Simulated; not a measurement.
## Cs2SnI6 (Fm-3m, No. 225)

Computed with HSE06 (plane waves, PAW).

Numerical settings: plane-wave cutoff 500 eV, 4×4×4 k mesh, Fermi–Dirac smearing 0.05 eV, scalar-relativistic PAW data made under PBE.

Cell (relaxed with PBEsol):

```cif
data_Cs8I24Sn4
_chemical_formula_sum 'Cs8 Sn4 I24'
_space_group_name_H-M_alt 'Fm-3m'
_space_group_IT_number 225
_space_group_name_Hall '-F 4 2 3'
_cell_length_a 11.55444
_cell_length_b 11.55444
_cell_length_c 11.55444
_cell_angle_alpha 90.000
_cell_angle_beta 90.000
_cell_angle_gamma 90.000
loop_
_atom_site_label
_atom_site_type_symbol
_atom_site_symmetry_multiplicity
_atom_site_Wyckoff_symbol
_atom_site_fract_x
_atom_site_fract_y
_atom_site_fract_z
_atom_site_occupancy
Cs1 Cs 8 c 0.25000 0.25000 0.25000 1
Sn1 Sn 4 a 0.00000 0.00000 0.00000 1
I1 I 24 e 0.00000 0.00000 0.24839 1
```
(The calculation used a cell of 9 atoms; values per cell refer to that cell.)

```
Item                           Result
--------  ---------------------------
band gap  0.72 eV (on the SCF k mesh)
```

Note: cell and atoms aren't relaxed at this level (pressure 0.8 GPa).

Spin–orbit coupling is not included; with these elements it can move the gap by several tenths of an eV or more.

Computed values are for the static lattice.

Computing time: roughly 10 core-minutes.
